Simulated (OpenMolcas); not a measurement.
# A workflow on [PH2]− (phosphanide)

Wanted: the energy (HF/3-21G), then a single-point energy (CASSCF(2,2)/3-21G), then the energy (CASPT2(2,2)/3-21G), then a single-point energy (SC-NEVPT2(2,2)/3-21G), then a single-point energy (MRCI(2,2)/3-21G) of [PH2]− (phosphanide). 

Program for the calculation: OpenMolcas 26.06.

2 further runs of the same task are left out: 2 set aside as unsound or not needed.

**1. The structure to begin with**

[PH2]−: 3 atoms, total charge -1, spin state singlet. As SMILES, `[PH2-]`. The P1–H2 distance was set to 2.354 Å, away from the relaxed value. At this shape a bond of the SMILES string is far longer than usual.

Bond lengths: P1–H3 1.345 Å. A long bond or contact: P1–H2 2.354 Å.

**2. A single-point energy at HF/3-21G (run 1)**

Input file geom.xyz:

```xyz
3

P      0.793921    -1.256441     0.304991
H      0.105590     0.990220     0.165130
H     -0.309499    -1.659511    -0.350239
```

Input file step1.inp:

```
* H2P Hartree-Fock

&GATEWAY
 BasLib = $CurrDir
 Coord = geom.xyz
 Basis = 3-21G
 Group = NoSym

&SEWARD

&SCF
 Charge = -1
 PrOrbitals = 1 1
```

The basis set 3-21G is read from a file made from the Basis Set Exchange's data (not shown).

Started as:

```console
$ export MOLCAS_MEM=1860
$ pymolcas step1.inp > step1.log
```

The log of the run:

```text
--- Start Module: gateway ---
[...]
--- Stop Module: gateway /rc=_RC_ALL_IS_WELL_ ---
--- Start Module: seward ---
[...]
      Basis functions           17
--- Stop Module: seward /rc=_RC_ALL_IS_WELL_ ---
--- Start Module: scf ---
[...]
       Convergence after  13 Iterations
[...]
::    Total SCF energy                               -340.0247116019
[...]
      Total spin, S                                     0.0000000000
[...]
      Total electronic charge=   18.000000
      Total            charge=   -1.000000
[...]
      Dipole Moment (debye):
      Origin of the operator (angstrom)=    0.7392   -1.2001    0.2807
                   X=  2.6674E-01               Y= -3.2460E+00               Z= -2.0147E-01           Total=  3.2631E+00
      Center of Charge (angstrom)
[...]
--- Stop Module: scf /rc=_RC_ALL_IS_WELL_ ---
[...]
```

It took 1.3 s on 1 thread of Arm Neoverse V2, shared host; peak memory 0.37 GiB.

**3. A single-point energy at CASSCF(2,2)/3-21G (run 2)**

geom.xyz is that of step 2.

Input file step2.inp:

```
>>> EXPORT MOLCAS_PRINT=2

&GATEWAY
 BasLib
 $CurrDir
 Coord
 geom.xyz
 Basis
 3-21G
 Group
 NoSym

&SEWARD

&RASSCF
 FileOrb
 $CurrDir/step1.ScfOrb
 Spin
 1
 Nactel
 2 0 0
 Inactive
 8
 Ras2
 2
 OrbListing
 Nothing
```

The basis set 3-21G is read from a file made from the Basis Set Exchange's data (not shown).

Started as:

```console
$ export MOLCAS_MEM=1860
$ pymolcas step2.inp > step2.log
```

The log of the run:

```text
--- Start Module: gateway ---
[...]
--- Stop Module: gateway /rc=_RC_ALL_IS_WELL_ ---
--- Start Module: seward ---
[...]
      Basis functions           17
--- Stop Module: seward /rc=_RC_ALL_IS_WELL_ ---
--- Start Module: rasscf ---
[...]
      Number of active orbitals                  2
[...]
      Spin quantum number                      0.0
[...]
      Active orbitals                            2
[...]
      Number of CSFs                             3
[...]
      Number of root(s) required                 1
[...]
      Convergence after 14 iterations
[...]
      printout of CI-coefficients larger than  0.05 for root  1
      energy=    -340.026276
      conf/sym  11     Coeff  Weight
             1  20   0.99655 0.99312
             3  02  -0.08297 0.00688
      Natural orbitals and occupation numbers for root  1
      sym 1:   1.986231   0.013769
      ************************************************************************************************************************
      *                                                    Final results                                                     *
[...]
::    RASSCF root number  1 Total energy:   -340.02627603
[...]
      Total electronic charge=   18.000000
      Total            charge=   -1.000000
[...]
      Dipole Moment (debye):
      Origin of the operator (angstrom)=    0.7392   -1.2001    0.2807
                   X=  2.9263E-01               Y= -3.3312E+00               Z= -1.9629E-01           Total=  3.3498E+00
      Center of Charge (angstrom)
[...]
--- Stop Module: rasscf /rc=_RC_ALL_IS_WELL_ ---
[...]
```

Wall time 1.4 s (1 thread of Arm Neoverse V2, shared host); peak memory 0.37 GiB.

**4. A single-point energy at CASPT2(2,2)/3-21G (run 3)**

geom.xyz is that of step 3.

Input file step3.inp:

```
&GATEWAY
BASLIB
$CurrDir
COORD
geom.xyz
BASIS
3-21G
GROUP
NoSym
&SEWARD
&RASSCF
FILEORB
$CurrDir/step2.RasOrb
SPIN
1
NACTEL
2 0 0
INACTIVE
8
RAS2
2
ORBLISTING
Nothing
&CASPT2
IMAGINARY
0.1
FROZEN
5
```

The basis set 3-21G is read from a file made from the Basis Set Exchange's data (not shown).

Started as:

```console
$ export MOLCAS_MEM=1860
$ pymolcas step3.inp > step3.log
```

The log of the run:

```text
--- Start Module: gateway ---
[...]
--- Stop Module: gateway /rc=_RC_ALL_IS_WELL_ ---
[...]
      Basis functions           17
[...]
--- Start Module: rasscf ---
[...]
      Number of active orbitals                  2
[...]
      Spin quantum number                      0.0
[...]
      Active orbitals                            2
[...]
      Number of CSFs                             3
[...]
      Number of root(s) required                 1
[...]
      Convergence after  4 iterations
[...]
      printout of CI-coefficients larger than  0.05 for root  1
      energy=    -340.026276
      conf/sym  11     Coeff  Weight
             1  20   0.99655 0.99312
             3  02  -0.08297 0.00688
      Natural orbitals and occupation numbers for root  1
      sym 1:   1.986231   0.013769
      ************************************************************************************************************************
      *                                                    Final results                                                     *
[...]
::    RASSCF root number  1 Total energy:   -340.02627603
[...]
      Total electronic charge=   18.000000
      Total            charge=   -1.000000
[...]
      Dipole Moment (debye):
      Origin of the operator (angstrom)=    0.7392   -1.2001    0.2807
                   X=  2.9263E-01               Y= -3.3311E+00               Z= -1.9628E-01           Total=  3.3497E+00
      Center of Charge (angstrom)
[...]
--- Stop Module: rasscf /rc=_RC_ALL_IS_WELL_ ---
--- Start Module: caspt2 ---
[...]
      E2 (Variational):          -0.0605397799
      Total energy:            -340.0868158141
[...]
      Reference weight:           0.96407
[...]
::    CASPT2 Root  1     Total energy:   -340.08681581
[...]
--- Stop Module: caspt2 /rc=_RC_ALL_IS_WELL_ ---
[...]
```

It took 1.3 s on 1 thread of Arm Neoverse V2, shared host; peak memory 0.37 GiB.

**5. A single-point energy at SC-NEVPT2(2,2)/3-21G (run 4)**

geom.xyz is that of step 4.

Input file step4.inp:

```
>>> EXPORT MOLCAS_PRINT=2

&GATEWAY
  BasLib
  $CurrDir
  Coord
  geom.xyz
  Basis
  3-21G
  Group
  NoSym

&SEWARD

&RASSCF
  FileOrb
  $CurrDir/step2.RasOrb
  Spin
  1
  Nactel
  2 0 0
  Inactive
  8
  Ras2
  2
  OrbListing
  Nothing

&CASPT2
  SC-NEVPT2
  Frozen
  5
```

The basis set 3-21G is read from a file made from the Basis Set Exchange's data (not shown).

Started as:

```console
$ export MOLCAS_MEM=1860
$ pymolcas step4.inp > step4.log
```

The log of the run:

```text
--- Start Module: gateway ---
[...]
--- Stop Module: gateway /rc=_RC_ALL_IS_WELL_ ---
[...]
      Basis functions           17
[...]
--- Start Module: rasscf ---
[...]
      Number of active orbitals                  2
[...]
      Spin quantum number                      0.0
[...]
      Active orbitals                            2
[...]
      Number of CSFs                             3
[...]
      Number of root(s) required                 1
[...]
      Convergence after  4 iterations
[...]
      printout of CI-coefficients larger than  0.05 for root  1
      energy=    -340.026276
      conf/sym  11     Coeff  Weight
             1  20   0.99655 0.99312
             3  02  -0.08297 0.00688
      Natural orbitals and occupation numbers for root  1
      sym 1:   1.986231   0.013769
      ************************************************************************************************************************
      *                                                    Final results                                                     *
[...]
::    RASSCF root number  1 Total energy:   -340.02627603
[...]
      Total electronic charge=   18.000000
      Total            charge=   -1.000000
[...]
      Dipole Moment (debye):
      Origin of the operator (angstrom)=    0.7392   -1.2001    0.2807
                   X=  2.9263E-01               Y= -3.3311E+00               Z= -1.9628E-01           Total=  3.3497E+00
      Center of Charge (angstrom)
[...]
--- Stop Module: rasscf /rc=_RC_ALL_IS_WELL_ ---
--- Start Module: caspt2 ---
[...]
      E2 (Variational):          -0.0580116468
[...]
      E2 (Variational):          -0.0580109558
      Total energy:            -340.0842869900
[...]
      Reference weight:           0.96830
[...]
::    SC-NEVPT2 Root  1     Total energy:   -340.08428699
[...]
--- Stop Module: caspt2 /rc=_RC_ALL_IS_WELL_ ---
[...]
```

Wall time 1.3 s (1 thread of Arm Neoverse V2, shared host); peak memory 0.37 GiB.

**6. A single-point energy at MRCI(2,2)/3-21G (run 5)**

geom.xyz is that of step 5.

Input file step5.input:

```
>>> EXPORT MOLCAS_PRINT=2

&GATEWAY
  BasLib=$CurrDir
  Coord=geom.xyz
  Basis=3-21G
  Group=NoSym

&SEWARD

&RASSCF
  FileOrb=$CurrDir/step2.RasOrb
  Spin=1
  Nactel=2 0 0
  Inactive=8
  Ras2=2
  OrbListing=Nothing

&MOTRA
  LumOrb
  Frozen=5

&GUGA
  Electrons=8
  Spin=1
  Inactive=3
  Active=2
  CIAll=1

&MRCI
  SDCI
```

The basis set 3-21G is read from a file made from the Basis Set Exchange's data (not shown).

Started as:

```console
$ export MOLCAS_MEM=1860
$ pymolcas step5.input > step5.log
```

The log of the run:

```text
--- Start Module: gateway ---
[...]
--- Stop Module: gateway /rc=_RC_ALL_IS_WELL_ ---
[...]
      Basis functions           17
[...]
      Number of active orbitals                  2
[...]
      Spin quantum number                      0.0
[...]
      Active orbitals                            2
[...]
      Number of CSFs                             3
[...]
      Number of root(s) required                 1
[...]
      Convergence after  4 iterations
[...]
      printout of CI-coefficients larger than  0.05 for root  1
      energy=    -340.026276
      conf/sym  11     Coeff  Weight
             1  20   0.99655 0.99312
             3  02  -0.08297 0.00688
      Natural orbitals and occupation numbers for root  1
      sym 1:   1.986231   0.013769
      ************************************************************************************************************************
      *                                                    Final results                                                     *
[...]
::    RASSCF root number  1 Total energy:   -340.02627603
[...]
      Dipole Moment (debye):
      Origin of the operator (angstrom)=    0.7392   -1.2001    0.2807
                   X=  2.9263E-01               Y= -3.3311E+00               Z= -1.9628E-01           Total=  3.3497E+00
      Center of Charge (angstrom)
[...]
--- Start Module: guga ---
[...]
--- Stop Module: guga /rc=_RC_ALL_IS_WELL_ ---
[...]
       (But an ACPF correction will be computed)
       USE THE DEFAULT ACPF G-VALUE GFAC=  0.25000000000000000
[...]
                      CI ENERGY:  -340.11274947
[...]
                ACPF CORRECTION:    -0.00742241
[...]
      Total electronic charge=   18.000000
      Total            charge=   -1.000000
[...]
     ACPF CORRECTION:     -0.00742241
[...]
  CI State   1     Total energy:   -340.11274947     QDav:     -0.01018804     QACPF:     -0.00742241
[...]
```

It took 1.4 s on 1 thread of Arm Neoverse V2, shared host; peak memory 0.37 GiB.

**7. Summary of results**

| quantity | value |
| --- | --- |
| run 1, HF/3-21G: total energy | -340.02471 Eh |
| run 1, HF/3-21G: HOMO energy | -1.34 eV |
| run 1, HF/3-21G: LUMO energy | 7.88 eV |
| run 1, HF/3-21G: HOMO–LUMO gap (to an unbound level, set by the basis) | 9.23 eV |
| run 2, CASSCF(2,2)/3-21G | no result (a known fault or a wrong state: its values are left out) |
| run 3, CASPT2(2,2)/3-21G | no result (a known fault or a wrong state: its values are left out) |
| run 4, SC-NEVPT2(2,2)/3-21G | no result (a known fault or a wrong state: its values are left out) |
| run 5, MRCI(2,2)/3-21G | no result (a known fault or a wrong state: its values are left out) |

In words: Mulliken charges (run 1, HF/3-21G) run from -0.47 on P1 to -0.19 on H3. 4 of the 5 runs ended normally but are set aside, since settings or state are in doubt.
